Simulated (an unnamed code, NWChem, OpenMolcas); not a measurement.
# Calibrating HF/def2-SVP on fluorocarbon molecules

The dipole moment in D of 6 fluorocarbon molecules: x at HF/def2-SVP, y as measured (NIST CCCBDB). Shapes, held fixed at every level: PBE0-D4/def2-TZVP. Programs: unnamed code, NWChem 7.3.0, OpenMolcas 26.06. A level may come from different programs for different species; with the same settings they agree closely.

| molecule | x (D) | y (D) |
| --- | --- | --- |
| C2H2F2 (vinylidene fluoride) | 1.46 | 1.38 |
| C2HF3 (trifluoroethylene) | 1.56 | 1.40 |
| CHF3 (trifluoromethane) | 1.90 | 1.65 |
| CH2F2 (difluoromethane) | 2.27 | ? |
| C2H4F2 (1,1-difluoroethane) | 2.52 | 2.27 |
| C2H3F3 (1,1,1-trifluoroethane) | 2.58 | 2.32 |

Fit y = c + s·x to the known rows and predict y for CH2F2.


1. Means of the 5 rows: x = 2.0040, y = 1.804.
2. Σ(Δx)² = 1.1019, Σ(Δx·Δy) = 0.96372, so the slope is 0.96372/1.1019 = 0.8746.
3. Intercept: 1.804 − (0.8746) × 2.0040 = 0.051. The largest residual of the fit is 0.063.
4. CH2F2: 0.051 + 0.8746 × 2.27 = 2.04 D.

The measured value is 1.97 D, so the prediction is off by +0.07 D, about the largest residual. Uncorrected, HF/def2-SVP misses CH2F2 by +0.30 D, and the other rows by 0.20 on average. With references in doubt, neither the misses nor the line can be laid on the level alone. Left out in turn, the other rows are missed by 0.05 D on average, so much of the error is systematic among these molecules. The tabulated value of C2HF3 is in doubt (older tables, estimates, or at odds with other calculations) and kept here.

Wall times: unnamed code (2 runs, 6 to 8 atoms), 1.4 to 2.3 s each. They ran on one thread of various AMD EPYC, Arm Neoverse and Intel Xeon processors. The times give a sense of scale. The hosts were shared, and the unnamed code was a development build.
